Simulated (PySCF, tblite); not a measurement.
# C3H2ClN: diradical character, part 3 of 4

tblite 0.8.0 and PySCF 2.14.0. Atoms count from 0. Earlier steps stand in the parts before.

## Step 13: Diradical character (C₃H₂ClN (triplet)): HF/def2-SVP, geometry of multiplicity 3

What the job is given:

```
{"job": {"kind": "bs", "xc": "HF", "basis": "def2-SVP", "rks": true, "grid": 1}, "charge": 0, "high_spin_multiplicity": 3}
C     -1.044463    -0.276442     0.049516
N     -0.084247    -1.275406     0.032645
C      0.866378    -0.281681     0.010659
Cl     2.544723    -0.434291    -0.025268
C     -0.083705     0.791298     0.026835
H     -2.126795    -0.394533     0.072518
H     -0.065224     1.880964     0.023240
```

With the program's defaults for keys left out, this is: HF/def2-SVP high-spin, broken-symmetry and restricted single points, gas phase.

Log:

```text
high-spin state, multiplicity 3
final grid: 67112 points
cycle   1  E = -628.1808878408  dE =  1.298e+00  |g| = 3.959e-01  |ddm| = 2.199e+00
cycle   2  E = -628.2582859115  dE = -7.740e-02  |g| = 2.241e-01  |ddm| = 6.044e-01
cycle   3  E = -628.2821912595  dE = -2.391e-02  |g| = 5.008e-02  |ddm| = 2.634e-01
cycle   4  E = -628.2843511777  dE = -2.160e-03  |g| = 1.956e-02  |ddm| = 9.549e-02
cycle   5  E = -628.2846383346  dE = -2.872e-04  |g| = 6.501e-03  |ddm| = 2.894e-02
cycle   6  E = -628.2847306346  dE = -9.230e-05  |g| = 3.814e-03  |ddm| = 1.553e-02
cycle   7  E = -628.2847723917  dE = -4.176e-05  |g| = 2.243e-03  |ddm| = 1.083e-02
cycle   8  E = -628.2847916348  dE = -1.924e-05  |g| = 1.798e-03  |ddm| = 6.469e-03
cycle   9  E = -628.2848088475  dE = -1.721e-05  |g| = 1.422e-03  |ddm| = 7.262e-03
cycle  10  E = -628.2848279858  dE = -1.914e-05  |g| = 9.777e-04  |ddm| = 1.111e-02
cycle  11  E = -628.2848399392  dE = -1.195e-05  |g| = 4.079e-04  |ddm| = 1.344e-02
cycle  12  E = -628.2848412363  dE = -1.297e-06  |g| = 1.660e-04  |ddm| = 4.597e-03
cycle  13  E = -628.2848413332  dE = -9.686e-08  |g| = 8.558e-05  |ddm| = 1.080e-03
cycle  14  E = -628.2848413487  dE = -1.554e-08  |g| = 3.609e-05  |ddm| = 3.562e-04
cycle  15  E = -628.2848413510  dE = -2.284e-09  |g| = 2.075e-05  |ddm| = 1.009e-04
converged SCF energy = -628.2848413510

broken-symmetry state, M_S = 0, start: spins of the second site flipped
final grid: 31920 points
cycle   1  E = -628.2398114624  dE = -1.263e-02  |g| = 5.203e-02  |ddm| = 1.944e-01
cycle   2  E = -628.2462674664  dE = -6.456e-03  |g| = 3.885e-02  |ddm| = 1.152e-01
cycle   3  E = -628.2522454528  dE = -5.978e-03  |g| = 4.273e-02  |ddm| = 1.021e-01
cycle   4  E = -628.2518177732  dE =  4.277e-04  |g| = 4.272e-02  |ddm| = 6.981e-03
cycle   5  E = -628.2476131221  dE =  4.205e-03  |g| = 3.716e-02  |ddm| = 8.525e-02
cycle   6  E = -628.2499398432  dE = -2.327e-03  |g| = 3.007e-02  |ddm| = 1.507e-01
cycle   7  E = -628.2535953845  dE = -3.656e-03  |g| = 1.552e-02  |ddm| = 2.298e-01
cycle   8  E = -628.2537537287  dE = -1.583e-04  |g| = 1.279e-02  |ddm| = 1.076e-01
cycle   9  E = -628.2536174937  dE =  1.362e-04  |g| = 9.871e-03  |ddm| = 3.625e-02
cycle  10  E = -628.2538183625  dE = -2.009e-04  |g| = 9.306e-03  |ddm| = 1.240e-01
cycle  11  E = -628.2539141507  dE = -9.579e-05  |g| = 6.480e-03  |ddm| = 6.550e-02
cycle  12  E = -628.2540085452  dE = -9.439e-05  |g| = 2.820e-03  |ddm| = 5.214e-02
cycle  13  E = -628.2540429665  dE = -3.442e-05  |g| = 1.412e-03  |ddm| = 1.966e-02
cycle  14  E = -628.2540425863  dE =  3.801e-07  |g| = 1.549e-03  |ddm| = 3.367e-03
cycle  15  E = -628.2540452836  dE = -2.697e-06  |g| = 1.400e-03  |ddm| = 4.451e-03
cycle  16  E = -628.2540547932  dE = -9.510e-06  |g| = 1.007e-03  |ddm| = 1.043e-02
cycle  17  E = -628.2540692297  dE = -1.444e-05  |g| = 5.346e-04  |ddm| = 1.884e-02
cycle  18  E = -628.2540717680  dE = -2.538e-06  |g| = 2.199e-04  |ddm| = 7.910e-03
cycle  19  E = -628.2540723544  dE = -5.864e-07  |g| = 1.185e-04  |ddm| = 4.745e-03
cycle  20  E = -628.2540724110  dE = -5.657e-08  |g| = 9.425e-05  |ddm| = 9.486e-04
cycle  21  E = -628.2540724355  dE = -2.451e-08  |g| = 8.844e-05  |ddm| = 2.655e-04
cycle  22  E = -628.2540724537  dE = -1.827e-08  |g| = 8.378e-05  |ddm| = 4.998e-04
cycle  23  E = -628.2540724585  dE = -4.751e-09  |g| = 8.067e-05  |ddm| = 1.826e-04
converged SCF energy = -628.2540724585

<S^2> high spin = 2.0178, broken symmetry = 0.2305
E(HS) - E(BS) = -6752.99 cm-1
J_noodleman = 6752.99 cm-1
J_unprojected = 3376.50 cm-1
J_yamaguchi = 3778.24 cm-1

restricted closed-shell singlet
final grid: 31920 points
cycle   1  E = -628.2439923774  dE = -3.087e-02  |g| = 2.021e-01  |ddm| = 5.505e-01
cycle   2  E = -628.2512556336  dE = -7.263e-03  |g| = 1.188e-01  |ddm| = 2.830e-01
cycle   3  E = -628.2542578212  dE = -3.002e-03  |g| = 1.674e-02  |ddm| = 1.028e-01
cycle   4  E = -628.2544076583  dE = -1.498e-04  |g| = 8.150e-03  |ddm| = 3.238e-02
cycle   5  E = -628.2544568325  dE = -4.917e-05  |g| = 1.031e-03  |ddm| = 2.487e-02
cycle   6  E = -628.2544580508  dE = -1.218e-06  |g| = 6.266e-04  |ddm| = 3.039e-03
cycle   7  E = -628.2544585181  dE = -4.673e-07  |g| = 3.953e-04  |ddm| = 1.454e-03
cycle   8  E = -628.2544590841  dE = -5.660e-07  |g| = 3.369e-04  |ddm| = 2.027e-03
cycle   9  E = -628.2544599018  dE = -8.177e-07  |g| = 2.541e-04  |ddm| = 3.601e-03
cycle  10  E = -628.2544606653  dE = -7.635e-07  |g| = 1.573e-04  |ddm| = 4.994e-03
cycle  11  E = -628.2544609972  dE = -3.319e-07  |g| = 4.579e-05  |ddm| = 4.947e-03
cycle  12  E = -628.2544610121  dE = -1.498e-08  |g| = 1.394e-05  |ddm| = 1.121e-03
cycle  13  E = -628.2544610124  dE = -2.956e-10  |g| = 4.529e-06  |ddm| = 1.239e-04
converged SCF energy = -628.2544610124
```

Wall time 1.6 s (1 thread of Arm Neoverse V2, shared host); peak memory 0.4 GiB.

J and the spin gap of this run are not to be taken as properties: a closed-shell solution lies below the broken-symmetry one; the broken-symmetry state has ⟨S²⟩ 0.23 where antiparallel sites give about 1.0, so the electrons meant to stay apart are largely paired.

In short:

| quantity | value |
| --- | --- |
| closed shell less high spin | 19.1 kcal/mol |

## Step 14: Diradical character (C3H2ClN (triplet)): LC-wPBE/def2-SVP, geometry of multiplicity 3

Settings changed since step 13:

```diff
@@ -1,2 +1,2 @@
-{"job": {"kind": "bs", "xc": "HF", "basis": "def2-SVP", "rks": true, "grid": 1}, "charge": 0, "high_spin_multiplicity": 3}
+{"job": {"kind": "bs", "xc": "LC-wPBE", "basis": "def2-SVP", "rks": true, "grid": 1}, "charge": 0, "high_spin_multiplicity": 3}
 C     -1.044463    -0.276442     0.049516
```

Method: LC-wPBE/def2-SVP high-spin, broken-symmetry and restricted single points, gas phase.

Log:

```text
high-spin state, multiplicity 3
final grid: 31920 points
cycle   1  E = -629.7894900876  dE = -2.030e-02  |g| = 4.476e-02  |ddm| = 3.223e-01
cycle   2  E = -629.7905054933  dE = -1.015e-03  |g| = 2.814e-02  |ddm| = 7.808e-02
cycle   3  E = -629.7909563864  dE = -4.509e-04  |g| = 8.337e-03  |ddm| = 3.324e-02
cycle   4  E = -629.7910605511  dE = -1.042e-04  |g| = 4.932e-03  |ddm| = 1.558e-02
cycle   5  E = -629.7911123037  dE = -5.175e-05  |g| = 2.905e-03  |ddm| = 1.075e-02
cycle   6  E = -629.7911561800  dE = -4.388e-05  |g| = 1.842e-03  |ddm| = 1.260e-02
cycle   7  E = -629.7911749972  dE = -1.882e-05  |g| = 9.073e-04  |ddm| = 1.088e-02
cycle   8  E = -629.7911786618  dE = -3.665e-06  |g| = 5.107e-04  |ddm| = 4.787e-03
cycle   9  E = -629.7911793400  dE = -6.782e-07  |g| = 1.441e-04  |ddm| = 2.296e-03
cycle  10  E = -629.7911793991  dE = -5.910e-08  |g| = 6.904e-05  |ddm| = 6.239e-04
cycle  11  E = -629.7911794050  dE = -5.886e-09  |g| = 2.927e-05  |ddm| = 1.459e-04
converged SCF energy = -629.7911794050

broken-symmetry state, M_S = 0, start: spins of the second site flipped
final grid: 31920 points
cycle   1  E = -629.7948572324  dE = -1.374e-02  |g| = 4.722e-02  |ddm| = 1.649e-01
cycle   2  E = -629.7996242636  dE = -4.767e-03  |g| = 2.864e-02  |ddm| = 9.088e-02
cycle   3  E = -629.8025721497  dE = -2.948e-03  |g| = 1.852e-02  |ddm| = 9.848e-02
cycle   4  E = -629.8034412854  dE = -8.691e-04  |g| = 8.779e-03  |ddm| = 5.005e-02
cycle   5  E = -629.8040717377  dE = -6.305e-04  |g| = 6.353e-03  |ddm| = 5.396e-02
cycle   6  E = -629.8043827488  dE = -3.110e-04  |g| = 3.985e-03  |ddm| = 3.993e-02
cycle   7  E = -629.8046166559  dE = -2.339e-04  |g| = 1.904e-03  |ddm| = 5.688e-02
cycle   8  E = -629.8046459467  dE = -2.929e-05  |g| = 1.043e-03  |ddm| = 1.633e-02
cycle   9  E = -629.8046526022  dE = -6.656e-06  |g| = 4.742e-04  |ddm| = 7.765e-03
cycle  10  E = -629.8046538735  dE = -1.271e-06  |g| = 1.884e-04  |ddm| = 5.414e-03
cycle  11  E = -629.8046539735  dE = -9.999e-08  |g| = 8.138e-05  |ddm| = 7.985e-04
cycle  12  E = -629.8046539885  dE = -1.499e-08  |g| = 4.135e-05  |ddm| = 2.637e-04
cycle  13  E = -629.8046539932  dE = -4.759e-09  |g| = 1.862e-05  |ddm| = 2.458e-04
converged SCF energy = -629.8046539932

<S^2> high spin = 2.0053, broken symmetry = 1.0940
E(HS) - E(BS) = 2957.33 cm-1
J_noodleman = -2957.33 cm-1
J_unprojected = -1478.67 cm-1
J_yamaguchi = -3245.18 cm-1

restricted closed-shell singlet
final grid: 31920 points
cycle   1  E = -629.7395154748  dE = -1.637e-02  |g| = 3.465e-01  |ddm| = 6.686e-01
cycle   2  E = -629.7474398643  dE = -7.924e-03  |g| = 2.943e-01  |ddm| = 5.037e-01
cycle   3  E = -629.7656119147  dE = -1.817e-02  |g| = 2.394e-02  |ddm| = 2.337e-01
cycle   4  E = -629.7657915095  dE = -1.796e-04  |g| = 6.552e-03  |ddm| = 2.589e-02
cycle   5  E = -629.7659034179  dE = -1.119e-04  |g| = 5.613e-03  |ddm| = 2.486e-02
cycle   6  E = -629.7659929462  dE = -8.953e-05  |g| = 5.881e-03  |ddm| = 1.889e-02
cycle   7  E = -629.7658235670  dE =  1.694e-04  |g| = 5.539e-03  |ddm| = 3.653e-02
cycle   8  E = -629.7652312069  dE =  5.924e-04  |g| = 7.925e-03  |ddm| = 1.913e-01
cycle   9  E = -629.7651489953  dE =  8.221e-05  |g| = 7.141e-03  |ddm| = 8.800e-02
cycle  10  E = -629.7651578118  dE = -8.817e-06  |g| = 1.439e-03  |ddm| = 1.792e-02
cycle  11  E = -629.7651580635  dE = -2.517e-07  |g| = 9.365e-04  |ddm| = 5.651e-03
cycle  12  E = -629.7651582620  dE = -1.985e-07  |g| = 4.626e-04  |ddm| = 1.716e-03
cycle  13  E = -629.7651582911  dE = -2.910e-08  |g| = 8.339e-05  |ddm| = 1.614e-03
cycle  14  E = -629.7651582924  dE = -1.283e-09  |g| = 2.835e-05  |ddm| = 4.023e-04
converged SCF energy = -629.7651582924
```

It took 10 s on 1 thread of Arm Neoverse V2, shared host; peak memory 0.4 GiB.

In short:

| quantity | value |
| --- | --- |
| J (Yamaguchi) | -3245 cm⁻¹ |
| low less high spin, projected | -18.6 kcal/mol |
| closed shell less high spin (no spin gap: the broken-symmetry state lies far lower) | 16.3 kcal/mol |

## Step 15: Diradical character (C3H2ClN (triplet)): r2SCAN/def2-SVP, geometry of multiplicity 3

Settings changed since step 14:

```diff
@@ -1,2 +1,2 @@
-{"job": {"kind": "bs", "xc": "LC-wPBE", "basis": "def2-SVP", "rks": true, "grid": 1}, "charge": 0, "high_spin_multiplicity": 3}
+{"job": {"kind": "bs", "xc": "r2SCAN", "basis": "def2-SVP", "rks": true, "grid": 2}, "charge": 0, "high_spin_multiplicity": 3}
 C     -1.044463    -0.276442     0.049516
```

Method: r2SCAN/def2-SVP high-spin, broken-symmetry and restricted single points, gas phase.

Log:

```text
high-spin state, multiplicity 3
final grid: 67112 points
cycle   1  E = -629.9141667630  dE = -2.005e-02  |g| = 7.554e-02  |ddm| = 4.886e-01
cycle   2  E = -629.9080306254  dE =  6.136e-03  |g| = 1.330e-01  |ddm| = 2.245e-01
cycle   3  E = -629.9171439147  dE = -9.113e-03  |g| = 2.574e-02  |ddm| = 1.469e-01
cycle   4  E = -629.9174510016  dE = -3.071e-04  |g| = 8.684e-03  |ddm| = 3.240e-02
cycle   5  E = -629.9174951354  dE = -4.413e-05  |g| = 2.576e-03  |ddm| = 1.355e-02
cycle   6  E = -629.9174994409  dE = -4.305e-06  |g| = 2.163e-03  |ddm| = 5.288e-03
cycle   7  E = -629.9175024677  dE = -3.027e-06  |g| = 9.266e-04  |ddm| = 3.850e-03
cycle   8  E = -629.9175032133  dE = -7.456e-07  |g| = 2.924e-04  |ddm| = 2.005e-03
cycle   9  E = -629.9175032682  dE = -5.491e-08  |g| = 1.201e-04  |ddm| = 4.729e-04
cycle  10  E = -629.9175032783  dE = -1.014e-08  |g| = 2.641e-05  |ddm| = 2.125e-04
cycle  11  E = -629.9175032791  dE = -7.562e-10  |g| = 1.640e-05  |ddm| = 6.764e-05
converged SCF energy = -629.9175032791

broken-symmetry state, M_S = 0, start: spins of the second site flipped
final grid: 67112 points
cycle   1  E = -629.9237085204  dE = -1.839e-02  |g| = 4.025e-02  |ddm| = 3.492e-01
cycle   2  E = -629.9260739355  dE = -2.365e-03  |g| = 3.758e-02  |ddm| = 1.680e-01
cycle   3  E = -629.9266621392  dE = -5.882e-04  |g| = 2.528e-02  |ddm| = 5.985e-02
cycle   4  E = -629.9270898643  dE = -4.277e-04  |g| = 7.150e-03  |ddm| = 4.981e-02
cycle   5  E = -629.9271136314  dE = -2.377e-05  |g| = 2.307e-03  |ddm| = 8.954e-03
cycle   6  E = -629.9271158250  dE = -2.194e-06  |g| = 1.307e-03  |ddm| = 3.766e-03
cycle   7  E = -629.9271166354  dE = -8.104e-07  |g| = 6.999e-04  |ddm| = 2.385e-03
cycle   8  E = -629.9271169043  dE = -2.689e-07  |g| = 1.836e-04  |ddm| = 9.211e-04
cycle   9  E = -629.9271169256  dE = -2.133e-08  |g| = 4.759e-05  |ddm| = 2.905e-04
cycle  10  E = -629.9271169269  dE = -1.270e-09  |g| = 1.682e-05  |ddm| = 8.996e-05
converged SCF energy = -629.9271169269

<S^2> high spin = 2.0078, broken symmetry = 1.0722
E(HS) - E(BS) = 2109.95 cm-1
J_noodleman = -2109.95 cm-1
J_unprojected = -1054.98 cm-1
J_yamaguchi = -2255.20 cm-1

restricted closed-shell singlet
final grid: 67112 points
cycle   1  E = -629.3110743247  dE =  5.365e-01  |g| = 1.402e+00  |ddm| = 2.459e+00
cycle   2  E = -628.0893587244  dE =  1.222e+00  |g| = 2.716e+00  |ddm| = 3.661e+00
cycle   3  E = -629.8020221933  dE = -1.713e+00  |g| = 5.984e-01  |ddm| = 1.894e+00
cycle   4  E = -629.8748942306  dE = -7.287e-02  |g| = 2.841e-01  |ddm| = 5.386e-01
cycle   5  E = -629.8880294923  dE = -1.314e-02  |g| = 1.457e-01  |ddm| = 2.897e-01
cycle   6  E = -629.6813751489  dE =  2.067e-01  |g| = 7.320e-01  |ddm| = 2.154e+00
cycle   7  E = -629.8668260358  dE = -1.855e-01  |g| = 2.776e-01  |ddm| = 1.397e+00
cycle   8  E = -629.6689436112  dE =  1.979e-01  |g| = 7.443e-01  |ddm| = 1.558e+00
cycle   9  E = -629.8917823406  dE = -2.228e-01  |g| = 9.226e-02  |ddm| = 2.199e+00
cycle  10  E = -629.8170538932  dE =  7.473e-02  |g| = 4.582e-01  |ddm| = 1.596e+00
cycle  11  E = -629.8684243004  dE = -5.137e-02  |g| = 2.689e-01  |ddm| = 5.022e-01
cycle  12  E = -629.8942828363  dE = -2.586e-02  |g| = 3.933e-02  |ddm| = 9.493e-01
cycle  13  E = -629.8937736864  dE =  5.091e-04  |g| = 5.334e-02  |ddm| = 7.648e-02
cycle  14  E = -629.8945213100  dE = -7.476e-04  |g| = 2.988e-02  |ddm| = 1.176e-01
cycle  15  E = -629.8946516944  dE = -1.304e-04  |g| = 2.309e-02  |ddm| = 2.872e-02
cycle  16  E = -629.8941414893  dE =  5.102e-04  |g| = 4.351e-02  |ddm| = 2.592e-01
cycle  17  E = -629.8948393638  dE = -6.979e-04  |g| = 5.288e-03  |ddm| = 1.417e-01
cycle  18  E = -629.8948468635  dE = -7.500e-06  |g| = 2.926e-03  |ddm| = 3.283e-02
cycle  19  E = -629.8948500996  dE = -3.236e-06  |g| = 1.112e-04  |ddm| = 1.219e-02
cycle  20  E = -629.8948500992  dE =  4.954e-10  |g| = 1.080e-04  |ddm| = 1.374e-04
cycle  21  E = -629.8948501036  dE = -4.413e-09  |g| = 1.081e-05  |ddm| = 4.769e-04
converged SCF energy = -629.8948501036
```

Wall time 20 s (1 thread of Arm Neoverse V2, shared host); peak memory 0.4 GiB.

From this job:

| quantity | value |
| --- | --- |
| J (Yamaguchi) | -2255 cm⁻¹ |
| low less high spin, projected | -12.9 kcal/mol |
| closed shell less high spin (no spin gap: the broken-symmetry state lies far lower) | 14.2 kcal/mol |

## Step 16: Diradical character (C3H2ClN (triplet)): LC-wPBE/def2-SVP in acetonitrile, geometry of multiplicity 3

Settings changed since step 15:

```diff
@@ -1,2 +1,2 @@
-{"job": {"kind": "bs", "xc": "r2SCAN", "basis": "def2-SVP", "rks": true, "grid": 2}, "charge": 0, "high_spin_multiplicity": 3}
+{"job": {"kind": "bs", "xc": "LC-wPBE", "basis": "def2-SVP", "rks": true, "grid": 1, "solvent": "acetonitrile"}, "charge": 0, "high_spin_multiplicity": 3}
 C     -1.044463    -0.276442     0.049516
```

With the program's defaults for keys left out, this is: LC-wPBE/def2-SVP high-spin, broken-symmetry and restricted single points, IEF-PCM acetonitrile.

Log:

```text
high-spin state, multiplicity 3
final grid: 31920 points
cycle   1  E = -629.7407556995  dE =  1.054e+00  |g| = 3.117e-01  |ddm| = 2.233e+00
cycle   2  E = -629.7639918472  dE = -2.324e-02  |g| = 2.749e-01  |ddm| = 5.303e-01
cycle   3  E = -629.7971456814  dE = -3.315e-02  |g| = 3.258e-02  |ddm| = 2.520e-01
cycle   4  E = -629.7978461705  dE = -7.005e-04  |g| = 1.614e-02  |ddm| = 7.313e-02
cycle   5  E = -629.7980048308  dE = -1.587e-04  |g| = 4.164e-03  |ddm| = 2.650e-02
cycle   6  E = -629.7980259464  dE = -2.112e-05  |g| = 2.048e-03  |ddm| = 1.103e-02
cycle   7  E = -629.7980323779  dE = -6.431e-06  |g| = 1.129e-03  |ddm| = 4.725e-03
cycle   8  E = -629.7980356980  dE = -3.320e-06  |g| = 5.324e-04  |ddm| = 3.556e-03
cycle   9  E = -629.7980370360  dE = -1.338e-06  |g| = 3.386e-04  |ddm| = 2.263e-03
cycle  10  E = -629.7980377027  dE = -6.667e-07  |g| = 1.887e-04  |ddm| = 1.738e-03
cycle  11  E = -629.7980378895  dE = -1.868e-07  |g| = 8.027e-05  |ddm| = 1.070e-03
cycle  12  E = -629.7980378957  dE = -6.245e-09  |g| = 2.789e-05  |ddm| = 4.662e-04
converged SCF energy = -629.7980378957

broken-symmetry state, M_S = 0, start: spins of the second site flipped
final grid: 31920 points
cycle   1  E = -629.7865251127  dE = -1.073e-02  |g| = 4.602e-02  |ddm| = 1.629e-01
cycle   2  E = -629.7922506529  dE = -5.726e-03  |g| = 3.383e-02  |ddm| = 1.050e-01
cycle   3  E = -629.7959990070  dE = -3.748e-03  |g| = 2.933e-02  |ddm| = 8.082e-02
cycle   4  E = -629.8020739041  dE = -6.075e-03  |g| = 2.255e-02  |ddm| = 1.635e-01
cycle   5  E = -629.8051704501  dE = -3.097e-03  |g| = 1.682e-02  |ddm| = 1.081e-01
cycle   6  E = -629.8077897896  dE = -2.619e-03  |g| = 1.201e-02  |ddm| = 1.173e-01
cycle   7  E = -629.8101497344  dE = -2.360e-03  |g| = 7.086e-03  |ddm| = 1.667e-01
cycle   8  E = -629.8106009202  dE = -4.512e-04  |g| = 5.196e-03  |ddm| = 6.696e-02
cycle   9  E = -629.8107596378  dE = -1.587e-04  |g| = 2.770e-03  |ddm| = 4.743e-02
cycle  10  E = -629.8107703436  dE = -1.071e-05  |g| = 6.879e-04  |ddm| = 6.890e-03
cycle  11  E = -629.8107752995  dE = -4.956e-06  |g| = 6.087e-04  |ddm| = 1.266e-02
cycle  12  E = -629.8107757689  dE = -4.694e-07  |g| = 1.757e-04  |ddm| = 2.117e-03
cycle  13  E = -629.8107758442  dE = -7.527e-08  |g| = 1.803e-04  |ddm| = 1.252e-03
cycle  14  E = -629.8107758700  dE = -2.582e-08  |g| = 3.782e-05  |ddm| = 3.622e-04
cycle  15  E = -629.8107758716  dE = -1.552e-09  |g| = 8.980e-06  |ddm| = 9.891e-05
converged SCF energy = -629.8107758716

<S^2> high spin = 2.0053, broken symmetry = 1.0925
E(HS) - E(BS) = 2795.66 cm-1
J_noodleman = -2795.66 cm-1
J_unprojected = -1397.83 cm-1
J_yamaguchi = -3062.87 cm-1

restricted closed-shell singlet
final grid: 31920 points
cycle   1  E = -629.7525467799  dE = -1.591e-02  |g| = 3.333e-01  |ddm| = 6.268e-01
cycle   2  E = -629.7603849089  dE = -7.838e-03  |g| = 2.789e-01  |ddm| = 4.744e-01
cycle   3  E = -629.7766917075  dE = -1.631e-02  |g| = 1.957e-02  |ddm| = 2.169e-01
cycle   4  E = -629.7768082465  dE = -1.165e-04  |g| = 5.173e-03  |ddm| = 2.033e-02
cycle   5  E = -629.7768761032  dE = -6.786e-05  |g| = 3.949e-03  |ddm| = 2.089e-02
cycle   6  E = -629.7769335622  dE = -5.746e-05  |g| = 4.051e-03  |ddm| = 1.731e-02
cycle   7  E = -629.7768974188  dE =  3.614e-05  |g| = 3.979e-03  |ddm| = 1.085e-02
cycle   8  E = -629.7764893569  dE =  4.081e-04  |g| = 4.949e-03  |ddm| = 1.503e-01
cycle   9  E = -629.7762625083  dE =  2.268e-04  |g| = 9.052e-03  |ddm| = 1.615e-01
cycle  10  E = -629.7762649667  dE = -2.458e-06  |g| = 6.719e-03  |ddm| = 1.091e-02
cycle  11  E = -629.7762580922  dE =  6.874e-06  |g| = 5.922e-04  |ddm| = 5.869e-02
cycle  12  E = -629.7762576695  dE =  4.227e-07  |g| = 1.915e-04  |ddm| = 8.080e-03
cycle  13  E = -629.7762575587  dE =  1.109e-07  |g| = 4.453e-04  |ddm| = 2.856e-03
cycle  14  E = -629.7762575479  dE =  1.077e-08  |g| = 1.322e-04  |ddm| = 3.088e-03
cycle  15  E = -629.7762575518  dE = -3.890e-09  |g| = 3.901e-05  |ddm| = 2.170e-04
converged SCF energy = -629.7762575518
```

It took 6.7 s on 1 thread of Arm Neoverse V2, shared host; peak memory 0.4 GiB.

From this job:

| quantity | value |
| --- | --- |
| J (Yamaguchi) | -3063 cm⁻¹ |
| low less high spin, projected | -17.6 kcal/mol |
| closed shell less high spin (no spin gap: the broken-symmetry state lies far lower) | 13.7 kcal/mol |

(Continued in part 4 of 4.)
